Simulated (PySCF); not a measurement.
# CPO− (SMILES [O-]C#P): CCSDT/STO-3G

Aim: the vertical singlet–triplet gap of CPO− at CCSDT/STO-3G, from 2 runs. 

The calculation is run with PySCF 2.14.0.

7 further runs of the same task are left out: 7 set aside as unsound or not needed.

### Step 1. The structure to begin with

The species is CPO− (3 atoms), meant as a singlet with charge -1. SMILES: `[O-]C#P`. The shape is that of a GFN2-xTB optimisation.

Bond lengths: O1–C2 1.191 Å, C2–P3 1.580 Å. Angles: O1–C2–P3 179.9°.

### Step 2. The energy at CCSDT/STO-3G

The input, start.xyz:

```xyz
3

O      0.777240     0.927660     0.529290
C      0.076510     0.090600     0.052160
P     -0.853750    -1.018250    -0.581450
```

The input, input.py:

```python
from pyscf import gto, scf, cc

mol = gto.M(
    atom='start.xyz',
    charge=-1,
    verbose=4,
    max_memory=1860,
    basis='sto-3g',
)

mf = scf.RHF(mol)
mf.conv_tol = 1e-10
mf.kernel()
if not mf.converged:
    mf = mf.newton().run(mf.mo_coeff, mf.mo_occ)

mycc = cc.CCSDT(mf, frozen=7)
mycc.kernel()
etot = mycc.e_tot
print('E = %.10f Eh' % etot)
```

Command:

```sh
$ OMP_NUM_THREADS=1 python input.py
```

The log of the run:

```text
PySCF version 2.14.0

[INPUT] num. atoms = 3
[INPUT] num. electrons = 30
[INPUT] charge = -1
[INPUT] spin (= nelec alpha-beta = 2S) = 0
[INPUT] symmetry False subgroup None
[INPUT] Mole.unit = angstrom
[INPUT] Symbol           X                Y                Z      unit          X                Y                Z       unit  Magmom
[INPUT]  1 O      0.777240000000   0.927660000000   0.529290000000 AA    1.468770733057   1.753023336714   1.000213140471 Bohr   0.0
[INPUT]  2 C      0.076510000000   0.090600000000   0.052160000000 AA    0.144582945790   0.171209186886   0.098568114657 Bohr   0.0
[INPUT]  3 P     -0.853750000000  -1.018250000000  -0.581450000000 AA   -1.613353678847  -1.924213626338  -1.098781255128 Bohr   0.0

nuclear repulsion = 74.3769859459916
number of shells = 11
number of NR pGTOs = 57
number of NR cGTOs = 19
basis = sto-3g
ecp = {}

******** <class 'pyscf.scf.hf.RHF'> ********
method = RHF
initial guess = minao
damping factor = 0
level_shift factor = 0
DIIS = <class 'pyscf.scf.diis.CDIIS'>
diis_start_cycle = 1
diis_space = 8
diis_damp = 0
SCF conv_tol = 1e-10
SCF conv_tol_grad = None
SCF max_cycles = 50
direct_scf = True
direct_scf_tol = 1e-13
Set gradient conv threshold to 1e-05
Initial guess from minao.
init E= -448.34183121497
  HOMO = -0.160102612648073  LUMO = 0.189546141866313  gap/eV = 9.51443
cycle= 1 E= -447.853552833586  delta_E= 0.488  |g|= 0.485  |ddm|= 2.93
  HOMO = 0.147802208718345  LUMO = 0.623124973667581  gap/eV = 12.93419
cycle= 2 E= -447.897852975308  delta_E= -0.0443  |g|= 0.287  |ddm|= 0.852
  HOMO = 0.14765192698794  LUMO = 0.663132902401036  gap/eV = 14.02695
cycle= 3 E= -447.921002336468  delta_E= -0.0231  |g|= 0.0176  |ddm|= 0.341
  HOMO = 0.1477616709267  LUMO = 0.663199381718794  gap/eV = 14.02577
cycle= 4 E= -447.921107773727  delta_E= -0.000105  |g|= 0.00472  |ddm|= 0.0365
  HOMO = 0.147606949578803  LUMO = 0.663677933822099  gap/eV = 14.04301
cycle= 5 E= -447.921115513698  delta_E= -7.74e-06  |g|= 0.00164  |ddm|= 0.0101
  HOMO = 0.147660517352939  LUMO = 0.66341669734676  gap/eV = 14.03444
cycle= 6 E= -447.921116544391  delta_E= -1.03e-06  |g|= 5.67e-05  |ddm|= 0.00262
  HOMO = 0.147661213897626  LUMO = 0.663425993895797  gap/eV = 14.03467
cycle= 7 E= -447.92111654576  delta_E= -1.37e-09  |g|= 1.27e-05  |ddm|= 0.000133
  HOMO = 0.147661581123336  LUMO = 0.663424221876268  gap/eV = 14.03462
cycle= 8 E= -447.92111654585  delta_E= -9.05e-11  |g|= 3.74e-06  |ddm|= 3.42e-05
  HOMO = 0.147661816448256  LUMO = 0.663424487352694  gap/eV = 14.03462
Extra cycle  E= -447.921116545855  delta_E= -5e-12  |g|= 1.66e-06  |ddm|= 7.18e-06
converged SCF energy = -447.921116545855

******** <class 'pyscf.cc.rccsdt.RCCSDT'> ********
RCCSDT nocc = 8, nmo = 12
Allocating only the i<=j<=k part of the T3 amplitude in memory
frozen orbitals 7
max_cycle = 50
conv_tol = 1e-07
conv_tol_normt = 1e-06
diis with the T3 amplitude
diis_space = 6
diis_start_cycle = 0
diis_start_energy_diff = 1e+09
einsum_backend: numpy
_make_eris_incore_RCCSDT
blksize  8    blksize_oovv  4    blksize_oooo  4    blksize_vvvv  1

WARN: A large `blksize` is being used, which may cause large memory consumption
      for storing contraction intermediates. If memory is sufficient, consider using
      `pyscf.cc.rccsdt_highm.RCCSDT` instead.

Approximate memory usage estimate
    T3 memory                60.0 KB
    R3 memory                60.0 KB
    Symmetrized T3 memory    36.0 KB
    ERIs memory               162 KB
    T1-ERIs memory            162 KB
    Intermediates memory      162 KB
    Block workspace          96.0 KB
    T3 einsum buffer         96.0 KB
Total estimated memory        834 KB
Init t2, MP2 energy = -448.110494357196  E_corr(MP2) -0.189377811341
Init E_corr(RCCSDT) = -0.189377811340583
cycle =  1  E_corr(RCCSDT) = -0.164281294798  dE =  2.509651654303e-02  norm(d tamps) = 1.05698652e-01
cycle =  2  E_corr(RCCSDT) = -0.204710613480  dE = -4.042931868293e-02  norm(d tamps) = 9.29550366e-02
cycle =  3  E_corr(RCCSDT) = -0.192408040696  dE =  1.230257278456e-02  norm(d tamps) = 5.74804574e-02
cycle =  4  E_corr(RCCSDT) = -0.194912197262  dE = -2.504156566049e-03  norm(d tamps) = 1.09650006e-02
cycle =  5  E_corr(RCCSDT) = -0.196651870036  dE = -1.739672773803e-03  norm(d tamps) = 6.02608056e-03
cycle =  6  E_corr(RCCSDT) = -0.196635562463  dE =  1.630757230911e-05  norm(d tamps) = 8.51486452e-04
cycle =  7  E_corr(RCCSDT) = -0.196596832581  dE =  3.872988273940e-05  norm(d tamps) = 2.91631426e-04
cycle =  8  E_corr(RCCSDT) = -0.196607029808  dE = -1.019722733714e-05  norm(d tamps) = 1.50804189e-04
cycle =  9  E_corr(RCCSDT) = -0.196614580461  dE = -7.550652906335e-06  norm(d tamps) = 7.10837231e-05
cycle = 10  E_corr(RCCSDT) = -0.196612071593  dE =  2.508867760792e-06  norm(d tamps) = 1.99579728e-05
cycle = 11  E_corr(RCCSDT) = -0.196612732670  dE = -6.610771354498e-07  norm(d tamps) = 8.46131753e-06
cycle = 12  E_corr(RCCSDT) = -0.196612258747  dE =  4.739228681161e-07  norm(d tamps) = 3.25801633e-06
cycle = 13  E_corr(RCCSDT) = -0.196612187417  dE =  7.133052495889e-08  norm(d tamps) = 1.24399183e-06
cycle = 14  E_corr(RCCSDT) = -0.196612245247  dE = -5.783050835428e-08  norm(d tamps) = 5.22587959e-07
RCCSDT converged
E(RCCSDT) = -448.1177287911029   E_corr = -0.1966122452474713
E_corr(same-spin) = -0.045401990442987
E_corr(oppo-spin) = -0.151210254804484
E = -448.1177287911 Eh
```

Run time: 1.1 s. Hardware: 1 thread of Intel Xeon Platinum 8375C at 2.90GHz (Ice Lake), shared host; peak memory 0.11 GiB.

### Step 3. The triplet at the same level

The input, job.py:

```python
from pyscf import gto, scf, cc

mol = gto.Mole()
mol.atom = 'O 0.777240 0.927660 0.529290; C 0.076510 0.090600 0.052160; P -0.853750 -1.018250 -0.581450'
mol.basis = 'sto-3g'
mol.charge = -1
mol.max_memory = 1860
mol.spin = 2
mol.verbose = 4
mol.build()

mf = scf.UHF(mol)
mf.conv_tol = 1e-10
mf.kernel()
if not mf.converged:
    mf = mf.newton().run(mf.mo_coeff, mf.mo_occ)

mycc = cc.CCSDT(mf, frozen=7)
mycc.kernel()
e_tot = mycc.e_tot
print('E = %.10f Eh' % e_tot)
```

Command:

```sh
$ OMP_NUM_THREADS=1 python job.py
```

The log of the run:

```text
PySCF version 2.14.0

[INPUT] num. atoms = 3
[INPUT] num. electrons = 30
[INPUT] charge = -1
[INPUT] spin (= nelec alpha-beta = 2S) = 2
[INPUT] symmetry False subgroup None
[INPUT] Mole.unit = angstrom
[INPUT] Symbol           X                Y                Z      unit          X                Y                Z       unit  Magmom
[INPUT]  1 O      0.777240000000   0.927660000000   0.529290000000 AA    1.468770733057   1.753023336714   1.000213140471 Bohr   0.0
[INPUT]  2 C      0.076510000000   0.090600000000   0.052160000000 AA    0.144582945790   0.171209186886   0.098568114657 Bohr   0.0
[INPUT]  3 P     -0.853750000000  -1.018250000000  -0.581450000000 AA   -1.613353678847  -1.924213626338  -1.098781255128 Bohr   0.0

nuclear repulsion = 74.3769859459916
number of shells = 11
number of NR pGTOs = 57
number of NR cGTOs = 19
basis = sto-3g
ecp = {}

******** <class 'pyscf.scf.uhf.UHF'> ********
method = UHF
initial guess = minao
damping factor = 0
level_shift factor = 0
DIIS = <class 'pyscf.scf.diis.CDIIS'>
diis_start_cycle = 1
diis_space = 8
diis_damp = 0
SCF conv_tol = 1e-10
SCF conv_tol_grad = None
SCF max_cycles = 50
direct_scf = True
direct_scf_tol = 1e-13
number electrons alpha = 16  beta = 14
Set gradient conv threshold to 1e-05
init E= -448.34183121497

[... the frontier-level lines of each cycle are left out ...]



cycle= 1 E= -447.756065451372  delta_E= 0.586  |g|= 0.272  |ddm|= 2.32
cycle= 2 E= -447.797812770816  delta_E= -0.0417  |g|= 0.154  |ddm|= 0.56
cycle= 3 E= -447.812133515143  delta_E= -0.0143  |g|= 0.023  |ddm|= 0.187
cycle= 4 E= -447.812999709285  delta_E= -0.000866  |g|= 0.00872  |ddm|= 0.0632
cycle= 5 E= -447.813176737525  delta_E= -0.000177  |g|= 0.00535  |ddm|= 0.0235
cycle= 6 E= -447.813279728689  delta_E= -0.000103  |g|= 0.00326  |ddm|= 0.0208
cycle= 7 E= -447.813337229576  delta_E= -5.75e-05  |g|= 0.00158  |ddm|= 0.0198
cycle= 8 E= -447.813352583525  delta_E= -1.54e-05  |g|= 0.00046  |ddm|= 0.0149
cycle= 9 E= -447.813353361453  delta_E= -7.78e-07  |g|= 0.000197  |ddm|= 0.00243
cycle= 10 E= -447.813353520358  delta_E= -1.59e-07  |g|= 8.07e-05  |ddm|= 0.00107
cycle= 11 E= -447.813353548225  delta_E= -2.79e-08  |g|= 3.25e-05  |ddm|= 0.000517
cycle= 12 E= -447.813353553574  delta_E= -5.35e-09  |g|= 1.81e-05  |ddm|= 0.000211
cycle= 13 E= -447.813353555813  delta_E= -2.24e-09  |g|= 8.54e-06  |ddm|= 0.000172
cycle= 14 E= -447.81335355616  delta_E= -3.47e-10  |g|= 3.25e-06  |ddm|= 7.17e-05
cycle= 15 E= -447.813353556218  delta_E= -5.82e-11  |g|= 8.19e-07  |ddm|= 3.34e-05
Extra cycle  E= -447.813353556219  delta_E= -9.09e-13  |g|= 4.75e-07  |ddm|= 1.82e-06
converged SCF energy = -447.813353556219  <S^2> = 2.0049095  2S+1 = 3.0032712

******** <class 'pyscf.cc.uccsdt.UCCSDT'> ********
UCCSDT nocc = (np.int64(9), np.int64(7)), nmo = (12, 12)
Allocating only the i<=j<=k part of the T3 amplitude in memory
frozen orbitals 7
max_cycle = 50
conv_tol = 1e-07
conv_tol_normt = 1e-06
diis with the T3 amplitude
diis_space = 6
diis_start_cycle = 0
diis_start_energy_diff = 1e+09
einsum_backend: numpy
_make_eris_incore_UCCSDT
blksize_o_aaa     8    blksize_v_aaa     5
blksize_o_aab     8    blksize_v_aab     5

WARN: A large `blksize_v_aaa` is being used, which may cause large memory consumption
      for storing contraction intermediates. If memory is sufficient, consider using
      `pyscf.cc.uccsdt_highm.UCCSDT` instead.

WARN: A large `blksize_v_aab` is being used, which may cause large memory consumption
      for storing contraction intermediates. If memory is sufficient, consider using
      `pyscf.cc.uccsdt_highm.UCCSDT` instead.

Approximate memory usage estimate
    T3 memory                77.2 KB
    R3 memory                77.2 KB
    ERIs memory               486 KB
    T1-ERIs memory            486 KB
    Intermediates memory      486 KB
    Block workspace           633 KB
Init t2, MP2 energy = -0.105356758618084
Init E_corr(UCCSDT) = -0.105356758618385
cycle =  1  E_corr(UCCSDT) = -0.113003207359  dE = -7.646448740877e-03  norm(d tamps) = 9.28433735e-02
cycle =  2  E_corr(UCCSDT) = -0.123950765291  dE = -1.094755793150e-02  norm(d tamps) = 5.24000194e-02
cycle =  3  E_corr(UCCSDT) = -0.124962286341  dE = -1.011521049926e-03  norm(d tamps) = 2.74714926e-02
cycle =  4  E_corr(UCCSDT) = -0.129374151127  dE = -4.411864786720e-03  norm(d tamps) = 1.95557955e-02
cycle =  5  E_corr(UCCSDT) = -0.129649712859  dE = -2.755617312489e-04  norm(d tamps) = 1.21479964e-02
cycle =  6  E_corr(UCCSDT) = -0.129790217514  dE = -1.405046553894e-04  norm(d tamps) = 1.15204193e-02
cycle =  7  E_corr(UCCSDT) = -0.130158129536  dE = -3.679120216849e-04  norm(d tamps) = 1.11974192e-02
cycle =  8  E_corr(UCCSDT) = -0.130920203902  dE = -7.620743660779e-04  norm(d tamps) = 1.10107086e-02
cycle =  9  E_corr(UCCSDT) = -0.132329946078  dE = -1.409742176655e-03  norm(d tamps) = 1.05905817e-02
cycle = 10  E_corr(UCCSDT) = -0.137376501912  dE = -5.046555833594e-03  norm(d tamps) = 9.51028036e-03
cycle = 11  E_corr(UCCSDT) = -0.136924089135  dE =  4.524127768477e-04  norm(d tamps) = 3.90929612e-03
cycle = 12  E_corr(UCCSDT) = -0.137987915662  dE = -1.063826527109e-03  norm(d tamps) = 2.94049365e-03
cycle = 13  E_corr(UCCSDT) = -0.137898834780  dE =  8.908088271248e-05  norm(d tamps) = 1.39688840e-03
cycle = 14  E_corr(UCCSDT) = -0.137973556015  dE = -7.472123566493e-05  norm(d tamps) = 8.33615999e-04
cycle = 15  E_corr(UCCSDT) = -0.138015356838  dE = -4.180082279584e-05  norm(d tamps) = 5.40053534e-04
cycle = 16  E_corr(UCCSDT) = -0.137982940680  dE =  3.241615790298e-05  norm(d tamps) = 3.26502099e-04
cycle = 17  E_corr(UCCSDT) = -0.137963937572  dE =  1.900310844014e-05  norm(d tamps) = 1.77328254e-04
cycle = 18  E_corr(UCCSDT) = -0.137960289542  dE =  3.648029806125e-06  norm(d tamps) = 1.04752790e-04
cycle = 19  E_corr(UCCSDT) = -0.137966502223  dE = -6.212680618595e-06  norm(d tamps) = 6.33220203e-05
cycle = 20  E_corr(UCCSDT) = -0.137969451207  dE = -2.948984453910e-06  norm(d tamps) = 2.39810349e-05
cycle = 21  E_corr(UCCSDT) = -0.137970697348  dE = -1.246141184547e-06  norm(d tamps) = 1.29010153e-05
cycle = 22  E_corr(UCCSDT) = -0.137971553062  dE = -8.557135486309e-07  norm(d tamps) = 8.25597421e-06
cycle = 23  E_corr(UCCSDT) = -0.137971799015  dE = -2.459535786425e-07  norm(d tamps) = 5.11131096e-06
cycle = 24  E_corr(UCCSDT) = -0.137971771130  dE =  2.788568839729e-08  norm(d tamps) = 3.31885902e-06
cycle = 25  E_corr(UCCSDT) = -0.137971581747  dE =  1.893823013965e-07  norm(d tamps) = 2.33253963e-06
cycle = 26  E_corr(UCCSDT) = -0.137971380805  dE =  2.009419762805e-07  norm(d tamps) = 1.77091701e-06
cycle = 27  E_corr(UCCSDT) = -0.137971270928  dE =  1.098777228370e-07  norm(d tamps) = 1.21933967e-06
cycle = 28  E_corr(UCCSDT) = -0.137971189583  dE =  8.134476905952e-08  norm(d tamps) = 8.31288128e-07
UCCSDT converged
E(UCCSDT) = -447.951324745802   E_corr = -0.1379711895828448
E_corr(same-spin) = -0.0308675373917233
E_corr(oppo-spin) = -0.107103652191122
E = -447.9513247458 Eh
```

Wall time 3 s (1 thread of Intel Xeon Platinum 8375C at 2.90GHz (Ice Lake), shared host); peak memory 0.11 GiB.

### Step 4. Summary of results

At CCSDT/STO-3G, 7 core orbitals frozen:

| quantity | value |
| --- | --- |
| singlet: total energy | -448.11773 Eh |
| singlet: HOMO energy (Hartree–Fock orbitals) | 4.02 eV |
| singlet: LUMO energy (Hartree–Fock orbitals) | 18.05 eV |
| singlet: HOMO–LUMO gap (to an unbound level, set by the basis) | 14.03 eV |
| singlet: correlation energy (7 core orbitals frozen) | -196.6 mEh |
| singlet: T1 diagnostic | 0.018 |
| triplet: total energy | -447.95132 Eh |
| triplet: HOMO energy (Hartree–Fock orbitals) (highest over α and β) | 6.75 eV |
| triplet: LUMO energy (Hartree–Fock orbitals) (lowest over α and β) | 14.82 eV |
| triplet: correlation energy (7 core orbitals frozen) | -138.0 mEh |
| triplet: ⟨S²⟩ of the reference determinant | 2.005 |
| triplet: T1 diagnostic | 0.019 |
| vertical energy of the triplet above the singlet | 4.528 eV |

In words: At this shape the triplet lies 4.53 eV (437 kJ/mol) above the singlet. For an anion a state so high probably lies above electron detachment. In a minimal basis such a difference can be off by several eV, whatever the method. Mulliken charges (singlet) of the mean-field density run from -0.45 on O1 to -0.18 on C2; they depend strongly on the basis. The HOMO (singlet) lies at positive energy, 4.02 eV: the electron is unbound at this level or held by a compact basis; values depend on the basis. The HOMO (triplet) lies at positive energy, 6.75 eV: the electron is unbound at this level or held by a compact basis; values depend on the basis.
